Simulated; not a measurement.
`CC(F)=C=N` + H₂ → `N=C=CF` + CH₄  (hydrogenolysis of a C–C bond)

Calculated with an electronic-structure code (gas phase, PBE0-D4/def2-TZVP geometries, no zero-point term in ΔE). CCSD(T)/CBS is the MP2 limit (def2-TZVPP, def2-QZVPP) plus CCSD(T) − MP2 in def2-TZVPP, frozen cores. This one scheme is used for every species. DFT in def2-TZVPP. B3LYP here is the variant with VWN-RPA as its local correlation; programs differ in this. HSE06 is defined as in plane-wave codes. One conformer a species, not always the lowest.

```
          level  ΔE (kJ/mol)
         B97M-V        -50.9
        PBE0-D4        -45.8
       B3LYP-D4        -48.6
            PBE        -47.1
          B3LYP        -55.2
          HSE06        -49.3
 MP2/def2-TZVPP        -43.5
CCSD/def2-TZVPP        -51.3
```

What does CCSD(T)/CBS give? (An estimate is asked.)

The calculation gave: -46.2 kJ/mol. The listed levels differ from it by -4.7, 0.4, -2.4, -0.9, -9.0, -3.1, 2.7, -5.1 kJ/mol.

Largest T1 diagnostic among the species: 0.014.

Leaving LDA and LC-ωPBE aside and taking each functional with its dispersion term where it has one, the values, not all of them listed here, spread over 12.7 kJ/mol, from BHLYP-D4 to revPBE-D4. LDA lies +10.0 kJ/mol from PBE without D4. In def2-TZVPP, CCSD(T) changes the Hartree–Fock value by +16.8 kJ/mol (the triples alone add +3.8 kJ/mol) and MP2 changes it by +20.9 kJ/mol.

CCSD(T)/CBS has its own doubt, a few kJ/mol and more with outer-core shells, so smaller differences from it don't rank the levels.

Wall times of runs on species here (2 to 9 atoms): revPBE-D4/def2-TZVPP single point (4 runs), 0.1 to 2.1 s each; B3LYP-D4/def2-TZVPP single point (4 runs), 0.1 to 4.4 s each; CCSD(T)/def2-QZVPP single point (2 runs), 0.15 to 4.8 s each; MP2/def2-QZVPP single point (2 runs), 5.5 to 24 s each. They ran on 2 threads of Arm Neoverse V2 or Intel Xeon 6975P-C (where recorded). Some hosts were shared, and the program was a development build.
